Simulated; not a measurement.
Antifluorite Cu2Se (high-temperature phase) was calculated with r²SCAN (plane waves, PAW).

Settings: plane-wave cutoff 560 eV, 16×16×16 k mesh, Fermi–Dirac smearing 0.05 eV, no spin polarisation, scalar-relativistic PAW data made under PBE.

Computed at the level's own relaxed cell.

### Question
Estimate the lattice parameter a and bulk modulus B0 that the calculation returns.

### Answer

lattice parameter a: 5.775 Å
bulk modulus B0: 92.3 GPa

Note: symmetry holds this phase in the static calculation, where it need not be a minimum; the relaxation could not lower the start's symmetry, so the cell can be a saddle point above a distorted one; the bulk modulus is −V dP/dV from two relaxed cells at ±2 % in volume.

Computed values are for the static lattice.

The program is a quantum-chemistry and plane-wave code.
